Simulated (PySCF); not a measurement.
Match the calculated data to a structure.

| technique | computed result |
| --- | --- |
| 13C NMR | chemical shifts (computed TMS as zero) by class: 176.5 (1 C), 114.4 (1 C) ppm [GIAO PBE0/pcSseg-1] |
| 1H NMR | chemical shifts (computed TMS as zero) by class: 8.24 (1 H), 8.04 (1 H) ppm [GIAO PBE0/pcSseg-1] |
| NMR, other nuclei | isotropic shieldings of nuclei other than C and H, by class: -98 (1 N), -73 (1 N) ppm [GIAO PBE0/pcSseg-1] |
| Rotational structure | rotational constants A, B, C: 90.060, 5.225, 4.939 GHz [GFN2-xTB] |
| Dipole | 4.75 D [PBE0/pcSseg-1] |
| Couplings | largest of the computed one-bond spin–spin couplings (means over like bonds): 13C–1H +195.0, 13C–1H +173.5, 15N–13C -21.4, 15N–13C -20.7, 15N–13C -15.0 Hz [B3LYP/pcJ-1] |

Electronic properties: PySCF, gas phase, density fitting. Levels stand in brackets. Geometry: GFN2-xTB; no solvent, vibrations or thermal averaging. Each NMR value is the plain mean over a class of atoms that symmetry, rotation or inversion makes alike.

Question: Which candidate is it?
A. `C#CCCC`
B. `[H]/N=C\C#N`
C. `C=NC#N`
D. `CNC=O`

Answer: C. It is `C=NC#N`. Numbering: `[CH2:1]=[N:2][C:3]#[N:4]`. Its formula, C2H2N2, gives 3 degrees of unsaturation: 0 rings and 3 π bonds in the structure found. 2 carbons fall into 2 classes; from least to most shielded: imine carbon [C1] (176.5 ppm), cyano carbon [C3] (114.4 ppm). Hydrogen classes from least to most shielded: 1 H on an imine carbon, C1 (8.24 ppm), 1 H on an imine carbon, C1 (8.04 ppm). The other shieldings belong to: -98 ppm, imine nitrogen [N2]; -73 ppm, cyano nitrogen [N4]. The couplings run between: +195.0 Hz, imine carbon [C1] and its hydrogen; +173.5 Hz, imine carbon [C1] and its hydrogen; -21.4 Hz, cyano nitrogen [N4] and cyano carbon [C3]; -20.7 Hz, imine nitrogen [N2] and cyano carbon [C3]; -15.0 Hz, imine nitrogen [N2] and imine carbon [C1]. The optimised geometry has point group Cs and is an asymmetric top.

The others, at the same levels:
- `[H]/N=C\C#N` fails: its computed 13C shifts are 148.3 (1 C), 117.0 (1 C) ppm, 1H shifts are 13.30 (1 H), 7.68 (1 H) ppm and rotational constant A is 54.802 GHz (against 90.060 GHz).
- `CNC=O` fails: it has 5 hydrogens where the 1H data count 2; its computed 13C shifts are 160.1 (1 C), 24.2 (1 C) ppm, 1H shifts are 8.13 (1 H), 4.27 (1 H), 3.12 (3 H) ppm and rotational constant A is 20.114 GHz (against 90.060 GHz).
- `C#CCCC` fails: it has 8 hydrogens where the 1H data count 2; its computed 13C shifts are 89.2 (1 C), 74.2 (1 C), 28.6 (1 C), 23.6 (1 C), 17.1 (1 C) ppm, 1H shifts are 2.14 (2 H), 1.66 (2 H), 1.34 (1 H), 1.00 (3 H) ppm and rotational constant A is 23.390 GHz (against 90.060 GHz).

Each candidate is one conformer, not necessarily the lowest. Dipoles, sizes and rotational constants follow the conformer. The torsions of the flexible species, by atom-mapped SMILES:
- `[CH3:1][NH:2][CH:3]=[O:4]`: C1–N2–C3–O4 0°
- `[CH:1]#[C:2][CH2:3][CH2:4][CH3:5]`: C2–C3–C4–C5 180°

Wall times: PBE0/pcSseg-1 NMR shielding (4 runs, 6 to 13 atoms), 4.3 to 6.9 s each; B3LYP/pcJ-1 indirect spin-spin coupling (6 atoms), 8.3 s. They ran on one thread (processor not recorded). The times give a sense of scale, and aren't a controlled comparison.
